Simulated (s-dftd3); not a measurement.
CH₄S, triplet, at the geometry of the source list (a higher spin typed on purpose: for a closed-shell molecule this is an excited state); D3(zero) for tpss (s-dftd3).

s-dftd3 was given this input:
```
$ s-dftd3 mol.xyz --zero tpss --json dftd3.json --noedisp --grad

# file mol.xyz
6

C     -0.50390000    -0.01360000     0.01140000
S      1.12520000     0.78930000    -0.10180000
H     -0.59580000    -0.52580000     0.96380000
H     -1.23950000     0.78140000    -0.05410000
H     -0.63110000    -0.70500000    -0.81550000
H      1.84520000    -0.32630000    -0.00380000
```

The log (banner, timings and long lists left out):

```
-----------------------------------
 s i m p l e   D F T - D 3  v1.4.0
-----------------------------------

Zero (Chai-Head-Gordon) damping: tpss-D3(0)
--------------------
  s6         1.0000
  s8         1.1050
  s9         0.0000
 rs6         1.1660
 rs8         1.0000
 alp        14.0000
--------------------

Dispersion energy:      -8.6882347559726E-04 Eh

Gradient norm:           7.2499424262709E-04 Eh/a0
--------------------------------------------------
     #    Z           dE/dx      dE/dy      dE/dz
--------------------------------------------------
     1    6 C     1.558E-04 -1.354E-05 -1.734E-06
     2   16 S    -5.247E-04 -2.674E-04  3.733E-05
     3    1 H     1.126E-04  1.456E-04 -1.570E-04
     4    1 H     1.781E-04 -4.998E-05  1.500E-06
     5    1 H     1.181E-04  1.735E-04  1.203E-04
     6    1 H    -3.993E-05  1.185E-05 -3.997E-07
--------------------------------------------------

Virial:
--------------------------------------------------
      component           x          y          z
--------------------------------------------------
          x      -2.088E-03 -7.681E-04  1.094E-04
          y      -7.681E-04 -8.553E-04  5.392E-05
          z       1.094E-04  5.392E-05 -4.786E-04
--------------------------------------------------

[Info] JSON dump of results written to 'dftd3.json'
```
